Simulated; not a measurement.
A set of related cells and their volume per atom.

Cell A: BH4N (Pmc2₁), 12 atoms in the cell; this is a structure built by hand that this text hasn't matched to a measured one, k-point mesh 12×8×6 on the run's own vectors.
```
CELL_PARAMETERS angstrom
      2.60521     0.00000     0.00000
      0.00000     4.24158     0.00000
      0.00000     0.00000     7.33019
ATOMIC_POSITIONS crystal
  B  0.50000 0.64457 0.94808
  H  0.50000 0.35701 0.94060
  H  0.50000 0.75926 0.79590
  N  0.00000 0.75469 0.05087
  H  0.00000 0.66959 0.18219
  H  0.00000 0.99613 0.06328
  B  0.50000 0.35543 0.44808
  H  0.50000 0.24074 0.29590
  H  0.50000 0.64299 0.44060
  N  0.00000 0.24531 0.55087
  H  0.00000 0.00387 0.56328
  H  0.00000 0.33041 0.68219
```

Cell B: BH4N (Imm2), 12 atoms in the cell; this is a structure built by hand that this text hasn't matched to a measured one, k-point mesh 12×8×6 on the run's own vectors.
```yaml
crystal:
  lattice:
    - [-2.60765, 0.00000, 0.00000]
    - [0.00000, 0.00000, -4.22548]
    - [0.00000, -7.47342, 0.00000]
  atoms:
    - { symbol: B, position: [0.50000, 0.10377, 0.25007] }
    - { symbol: H, position: [0.50000, 0.26807, 0.38412] }
    - { symbol: H, position: [0.50000, 0.26810, 0.11603] }
    - { symbol: N, position: [0.00000, 0.89444, 0.25007] }
    - { symbol: H, position: [0.00000, 0.74703, 0.35962] }
    - { symbol: H, position: [0.00000, 0.74704, 0.14051] }
    - { symbol: N, position: [0.50000, 0.39444, 0.74993] }
    - { symbol: H, position: [0.50000, 0.24703, 0.64038] }
    - { symbol: H, position: [0.50000, 0.24704, 0.85949] }
    - { symbol: B, position: [0.00000, 0.60377, 0.74993] }
    - { symbol: H, position: [0.00000, 0.76807, 0.61588] }
    - { symbol: H, position: [0.00000, 0.76810, 0.88397] }
```

Plane-wave PAW calculations with the program, its default PAW set. Each column's cells are at rest at that level. No structure search was made; lower ones may exist. The meshes named are those of the closing points.

Values (Å³):

| system | PBE+D3(BJ) | r2SCAN+D4 (own geometry) |
|---|---|---|
| A | 6.75 | 6.73 |
| B | 6.86 | 6.86 |

With PBE+D3(BJ) the value of B exceeds that of A by 0.11 Å³. With r2SCAN+D4 (own geometry) the value of B exceeds that of A by 0.13 Å³.
